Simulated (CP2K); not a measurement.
# A workflow on C2H5FS2 (SMILES CC(F)SS), part 2 of 2

CP2K 2026.2.

### Step 3. The doublet anion: energy and forces at GFN1-xTB (run 2)

molecule.xyz reads:

```xyz
10

C      5.094001     5.966076     7.281867
C      5.811511     5.045428     6.318487
F      7.163133     5.205677     6.502644
S      5.392627     5.306943     4.579491
S      5.703932     7.318236     4.321341
H      5.321708     7.003085     7.033614
H      4.019745     5.805734     7.207877
H      5.422528     5.760717     8.300691
H      5.591125     3.989142     6.518789
H      6.994401     7.250941     4.002929
```

run.inp reads:

```
&GLOBAL
   PROJECT run
   RUN_TYPE ENERGY_FORCE
   PRINT_LEVEL MEDIUM
&END GLOBAL

&FORCE_EVAL
   METHOD Quickstep
   &DFT
      CHARGE -1
      MULTIPLICITY 2
      UKS T
      # Quickstep
      &QS
         METHOD XTB
         EPS_DEFAULT 1.0E-10
         &XTB
            GFN_TYPE TBLITE
            &TBLITE
               METHOD GFN1
            &END TBLITE
            CHECK_ATOMIC_CHARGES F
         &END XTB
      &END QS
      &POISSON
         PERIODIC NONE
         POISSON_SOLVER ANALYTIC
      &END POISSON
      # self-consistent field
      &SCF
         SCF_GUESS ATOMIC
         EPS_SCF 1.0E-07
         MAX_SCF 150
         ADDED_MOS 2
         &DIAGONALIZATION
            ALGORITHM STANDARD
         &END DIAGONALIZATION
         &MIXING
            METHOD DIRECT_P_MIXING
            ALPHA 0.4
         &END MIXING
         &SMEAR ON
            METHOD FERMI_DIRAC
            ELECTRONIC_TEMPERATURE [K] 300
         &END SMEAR
      &END SCF
      &PRINT
         &MOMENTS
            PERIODIC F
            REFERENCE COM
            MAX_MOMENT 1
         &END MOMENTS
         &MO ON
            ENERGIES T
            OCCUPATION_NUMBERS T
            NDIGITS 6
            &EACH
               QS_SCF 0
            &END EACH
            ADD_LAST NUMERIC
         &END MO
         &HIRSHFELD OFF
         &END HIRSHFELD
      &END PRINT
   &END DFT
   &SUBSYS
      &CELL
         ABC [angstrom] 11.1 11.3 12.3
         PERIODIC NONE
      &END CELL
      &TOPOLOGY
         COORD_FILE_NAME molecule.xyz
         COORD_FILE_FORMAT XYZ
         &CENTER_COORDINATES
         &END CENTER_COORDINATES
      &END TOPOLOGY
   &END SUBSYS
   # extra output
   &PRINT
      &FORCES ON
      &END FORCES
   &END PRINT
&END FORCE_EVAL
```

Launch:

```bash
$ OMP_NUM_THREADS=1 cp2k.psmp -i run.inp -o run.out
```

The program printed, shortened:

```text
CP2K| version string:                                       CP2K version 2026.2
[...]
 GLOBAL| Method name                                                        CP2K
[...]
 GLOBAL| Run type                                                   ENERGY_FORCE
[...]
                             - Atoms:                                         10
[...]
                             - Spherical basis functions:                     40
[...]
 Number of electrons:                                                         17
[...]
  *** SCF run converged in    18 steps ***
[...]
  Fermi energy:                                                 0.03342217920953
[...]
 TB_DIPOLE| Moment [Debye]         -0.83157260      -0.68928150       1.15706111
 TB_DIPOLE| Derivative [a.u.]       0.00000000       0.00000000       0.00000000
[...]
 ENERGY| Total FORCE_EVAL ( QS ) energy [hartree]            -19.574163980723011
 FORCES| Atomic forces [hartree/bohr]
 FORCES|   Atom     x               y               z               |f|
 FORCES|      1 -3.66352058E-04  1.45942057E-03  5.34320719E-03   5.55103462E-03
 FORCES|      2 -1.68745691E-02 -5.73135958E-03 -2.18360824E-02   2.81853519E-02
 FORCES|      3  2.18893645E-02  6.59419729E-04  9.78620473E-03   2.39864319E-02
 FORCES|      4 -2.07407269E-02 -1.06754812E-01  1.24784639E-02   1.09464514E-01
 FORCES|      5  1.10150560E-02  1.06899677E-01 -1.14482829E-02   1.08073750E-01
 FORCES|      6  1.98746801E-04  1.21819387E-03 -2.39897034E-03   2.69787978E-03
 FORCES|      7 -8.08525092E-04  4.67781129E-04 -1.49912950E-04   9.46047516E-04
 FORCES|      8 -7.69531904E-04  1.42498430E-03  3.83178911E-03   4.15997204E-03
 FORCES|      9  8.69516700E-04 -1.36437854E-03  5.46292978E-03   5.69747223E-03
 FORCES|     10  5.58702113E-03  1.72107417E-03 -1.06934606E-03   5.94309704E-03
 FORCES| Sum     1.85615412E-16 -2.83410448E-16 -1.12757026E-17
 FORCES| Total atomic force                                       3.38971539E-16
[...]
```

Run time: 0.48 s. Hardware: 1 thread of Arm Neoverse N1, shared host; peak memory 0.14 GiB.

### Step 4. The doublet anion: a geometry optimisation at GFN1-xTB (run 3)

molecule.xyz is that of step 3.

qs.inp reads:

```
&GLOBAL
  PROJECT qs
  RUN_TYPE GEO_OPT
  PRINT_LEVEL LOW
&END GLOBAL

&FORCE_EVAL
  METHOD QS
  &DFT
    CHARGE -1
    MULTIPLICITY 2
    UKS T
    &QS
      METHOD XTB
      EPS_DEFAULT 1.0E-10
      &XTB
        GFN_TYPE TBLITE
        &TBLITE
          METHOD GFN1
        &END TBLITE
        CHECK_ATOMIC_CHARGES F
      &END XTB
    &END QS
    ! no periodic images
    &POISSON
      PERIODIC NONE
      POISSON_SOLVER ANALYTIC
    &END POISSON
    &SCF
      SCF_GUESS ATOMIC
      EPS_SCF 1.0E-07
      MAX_SCF 150
      ADDED_MOS 2
      &DIAGONALIZATION
        ALGORITHM STANDARD
      &END DIAGONALIZATION
      &MIXING
        METHOD DIRECT_P_MIXING
        ALPHA 0.4
      &END MIXING
      &SMEAR ON
        METHOD FERMI_DIRAC
        ELECTRONIC_TEMPERATURE [K] 300
      &END SMEAR
    &END SCF
    &PRINT
      &MOMENTS
        PERIODIC F
        REFERENCE COM
        MAX_MOMENT 1
      &END MOMENTS
      &MULLIKEN OFF
      &END MULLIKEN
      &HIRSHFELD OFF
      &END HIRSHFELD
    &END PRINT
  &END DFT
  ! structure
  &SUBSYS
    &CELL
      ABC [angstrom] 11.1 11.3 12.3
      PERIODIC NONE
    &END CELL
    &TOPOLOGY
      COORD_FILE_NAME molecule.xyz
      COORD_FILE_FORMAT XYZ
      &CENTER_COORDINATES
      &END CENTER_COORDINATES
    &END TOPOLOGY
  &END SUBSYS
&END FORCE_EVAL

! ionic moves
&MOTION
  &GEO_OPT
    OPTIMIZER LBFGS
    MAX_ITER 100
    MAX_FORCE 4.5E-04
    RMS_FORCE 3.0E-04
  &END GEO_OPT
  &PRINT
    &TRAJECTORY
      &EACH
        GEO_OPT 1
      &END EACH
    &END TRAJECTORY
    &FORCES ON
      &EACH
        GEO_OPT 1
      &END EACH
    &END FORCES
    &RESTART OFF
    &END RESTART
    &RESTART_HISTORY OFF
    &END RESTART_HISTORY
  &END PRINT
&END MOTION
```

Launch:

```bash
$ OMP_NUM_THREADS=1 cp2k.psmp qs.inp > qs.out
```

The program printed, shortened:

```text
CP2K| version string:                                       CP2K version 2026.2
[...]
 GLOBAL| Method name                                                        CP2K
[...]
 GLOBAL| Run type                                                        GEO_OPT
[...]
                             - Atoms:                                         10
[...]
                             - Spherical basis functions:                     40
[...]
 Number of electrons:                                                         17
[...]
  *** SCF run converged in    18 steps ***
[...]
 ENERGY| Total FORCE_EVAL ( QS ) energy [hartree]            -19.574163980723011
[...]
 *** WARNING in qs_mo_occupation.F:754 :: Fermi-Dirac smearing includes ***
 *** the last MO => Add more MOs for proper smearing.                   ***
[...]
 OPT| Step number                                                              1
[...]
 OPT| Total energy [hartree]                                      -19.6182710386
[...]
 OPT| Step number                                                             32
[...]
 OPT| Total energy [hartree]                                      -19.6349695581
[...]
 OPT| Step number                                                             33
[...]
 OPT| Total energy [hartree]                                      -19.6349730624
[...]
 ***                    GEOMETRY OPTIMIZATION COMPLETED                      ***
[...]
  *** SCF run converged in     2 steps ***
[...]
  Fermi energy:                                                -0.09552107197077
[...]
 TB_DIPOLE| Moment [Debye]         -0.72554576      -1.03815371       1.63162751
 TB_DIPOLE| Derivative [a.u.]       0.00000000       0.00000000       0.00000000
 ENERGY| Total FORCE_EVAL ( QS ) energy [hartree]            -19.634973062442462
[...]
```

Run time: 2.7 s. Hardware: 1 thread of Arm Neoverse N1, shared host; peak memory 0.14 GiB.

Step by step:

| step | energy from the first frame kept (eV) | largest force (eV/Å) |
| --- | --- | --- |
| 1 | 0.0000 | 2.5908 |
| 3 | -0.3074 | 0.7472 |
| 5 | -0.3535 | 0.2711 |
| 7 | -0.3831 | 0.3927 |
| 9 | -0.3908 | 0.1172 |
| 11 | -0.4018 | 0.2818 |
| 13 | -0.4099 | 0.1088 |
| 15 | -0.4159 | 0.1618 |
| 17 | -0.4271 | 0.3835 |
| 19 | -0.4335 | 0.1355 |
| 21 | -0.4392 | 0.1663 |
| 23 | -0.4436 | 0.1118 |
| 25 | -0.4487 | 0.1895 |
| 27 | -0.4525 | 0.1629 |
| 29 | -0.4536 | 0.0496 |
| 31 | -0.4542 | 0.0630 |
| 33 | -0.4545 | 0.0215 |
| 34 | -0.4545 | 0.0215 |

After the run. Bond lengths: C1–C2 1.525 Å, C2–F3 1.427 Å, C2–S4 1.772 Å, C1–H6 1.095 Å, C1–H7 1.091 Å, C1–H8 1.093 Å, C2–H9 1.104 Å, S5–H10 1.333 Å. Some angles: C1–C2–F3 105.7°, C1–C2–S4 114.4°, F3–C2–S4 112.4°, C1–C2–H9 110.0°, F3–C2–H9 102.5°, S4–C2–H9 111.0°, C2–C1–H6 108.9°, C2–C1–H7 109.3°, C2–C1–H8 111.0°, H6–C1–H7 108.3°. A long bond or contact: S4–S5 2.654 Å.

### Step 5. Energy and gradient at GFN1-xTB (run 4)

molecule.xyz reads:

```xyz
10

C      5.139434     5.993784     7.155157
C      5.746314     4.863769     6.329805
F      7.131928     4.836289     6.670907
S      5.483723     5.010551     4.583926
S      5.463147     7.648753     4.296516
H      5.389504     6.950877     6.685438
H      4.053441     5.890845     7.164512
H      5.510892     5.971779     8.182788
H      5.388585     3.888352     6.703019
H      6.793354     7.560090     4.277562
```

run.inp reads:

```
&GLOBAL
    PROJECT run
    RUN_TYPE ENERGY_FORCE
    PRINT_LEVEL MEDIUM
&END GLOBAL
&FORCE_EVAL
    METHOD QUICKSTEP
    &DFT
        &QS
            METHOD XTB
            EPS_DEFAULT 1.0E-10
            &XTB
                GFN_TYPE TBLITE
                &TBLITE
                    METHOD GFN1
                &END TBLITE
                CHECK_ATOMIC_CHARGES F
            &END XTB
        &END QS
        &POISSON
            PERIODIC NONE
            POISSON_SOLVER ANALYTIC
        &END POISSON
        &SCF
            SCF_GUESS ATOMIC
            EPS_SCF 1.0E-07
            MAX_SCF 150
            ADDED_MOS 2
            &DIAGONALIZATION
                ALGORITHM STANDARD
            &END DIAGONALIZATION
            &MIXING
                METHOD DIRECT_P_MIXING
                ALPHA 0.4
            &END MIXING
            &SMEAR ON
                METHOD FERMI_DIRAC
                ELECTRONIC_TEMPERATURE [K] 300
            &END SMEAR
        &END SCF
        &PRINT
            &MOMENTS
                PERIODIC F
                REFERENCE COM
                MAX_MOMENT 1
            &END MOMENTS
            &MO ON
                ENERGIES T
                OCCUPATION_NUMBERS T
                NDIGITS 6
                &EACH
                    QS_SCF 0
                &END EACH
                ADD_LAST NUMERIC
            &END MO
            &HIRSHFELD OFF
            &END HIRSHFELD
        &END PRINT
    &END DFT
    &SUBSYS
        &CELL
            ABC 11.1 11.8 11.9
            PERIODIC NONE
        &END CELL
        &TOPOLOGY
            COORD_FILE_NAME molecule.xyz
            COORD_FILE_FORMAT XYZ
            &CENTER_COORDINATES
            &END CENTER_COORDINATES
        &END TOPOLOGY
    &END SUBSYS
    &PRINT
        &FORCES ON
        &END FORCES
    &END PRINT
&END FORCE_EVAL
```

Launch:

```bash
$ OMP_NUM_THREADS=1 cp2k.psmp -i run.inp > run.out 2>&1
```

The program printed, shortened:

```text
CP2K| version string:                                       CP2K version 2026.2
[...]
 GLOBAL| Method name                                                        CP2K
[...]
 GLOBAL| Run type                                                   ENERGY_FORCE
[...]
                             - Atoms:                                         10
[...]
                             - Spherical basis functions:                     40
[...]
 Number of electrons:                                                         32
[...]
  *** SCF run converged in    13 steps ***
[...]
  Fermi energy:                                                -0.39331649946180
[...]
 TB_DIPOLE| Moment [Debye]         -1.29440780       0.34763825       0.27321162
 TB_DIPOLE| Derivative [a.u.]       0.00000000       0.00000000       0.00000000
[...]
 ENERGY| Total FORCE_EVAL ( QS ) energy [hartree]            -19.403398659725148
 FORCES| Atomic forces [hartree/bohr]
 FORCES|   Atom     x               y               z               |f|
 FORCES|      1 -1.82864455E-03 -5.83339497E-04 -3.01477699E-03   3.57394826E-03
 FORCES|      2  1.82398686E-02  3.42908212E-03  1.90918133E-02   2.66260914E-02
 FORCES|      3 -1.97886241E-02  1.73634282E-03 -1.05332624E-02   2.24845313E-02
 FORCES|      4 -5.25278274E-04  6.43466368E-02 -4.94250597E-03   6.45383138E-02
 FORCES|      5  5.69201613E-03 -7.11746076E-02  6.95289778E-03   7.17395749E-02
 FORCES|      6  1.62335882E-04 -2.04348827E-03  3.41046442E-03   3.97912865E-03
 FORCES|      7  8.97707496E-04  1.23455509E-05  1.22346817E-05   8.97875742E-04
 FORCES|      8  4.04836366E-04 -1.39434604E-03 -3.38113823E-03   3.67969959E-03
 FORCES|      9 -5.80363487E-04  2.61511890E-03 -6.93593557E-03   7.43524517E-03
 FORCES|     10 -2.67385406E-03  3.05625524E-03 -6.59790956E-04   4.11406317E-03
 FORCES| Sum     2.98372438E-16 -6.46184495E-17 -3.06829215E-16
 FORCES| Total atomic force                                       4.32834637E-16
[...]
```

Run time: 0.44 s. Hardware: 1 thread of Arm Neoverse N1, shared host; peak memory 0.14 GiB.

### Step 6. Summary of results

What follows sums up all 2 parts.

| quantity | value |
| --- | --- |
| run 1, GFN1-xTB: total energy at the end | -19.46655 Eh |
| run 1, GFN1-xTB: dipole moment (from atomic charges alone) | 1.12 D |
| doublet anion, run 2: total energy | -19.57416 Eh |
| doublet anion, run 2: HOMO energy (highest over α and β) | 0.75 eV |
| doublet anion, run 2: LUMO energy (lowest over α and β) | 1.07 eV |
| doublet anion, run 2: largest force on an atom | 5.629 eV/Å |
| doublet anion, run 3: total energy at the end | -19.63497 Eh |
| run 4, GFN1-xTB: total energy | -19.40340 Eh |
| run 4, GFN1-xTB: dipole moment (from atomic charges alone) | 1.37 D |
| run 4, GFN1-xTB: HOMO energy | -11.54 eV |
| run 4, GFN1-xTB: LUMO energy | -9.87 eV |
| run 4, GFN1-xTB: HOMO–LUMO gap | 1.66 eV |
| run 4, GFN1-xTB: largest force on an atom | 3.689 eV/Å |
| adiabatic electron affinity (to the doublet anion, no zero-point term) | 4.583 eV |

In words: xTB total energies overstate such differences by several eV unless an empirical shift is taken off; none is applied here. The largest force (run 4, GFN1-xTB) is 3.69 eV/Å: the shape isn't a stationary point for this species at this level. The adiabatic electron affinity (to the doublet anion, no zero-point term) is 4.58 eV (442 kJ/mol). The dipole (run 1, GFN1-xTB) comes from point charges on the atoms alone, without atomic dipoles, so it is partial. The optimisation (run 1, GFN1-xTB) took 8 steps and changed the energy by -0.022 eV. The HOMO (doublet anion, run 2) lies at positive energy, 0.75 eV: the electron is unbound at this level or held by a compact basis; values depend on the basis.
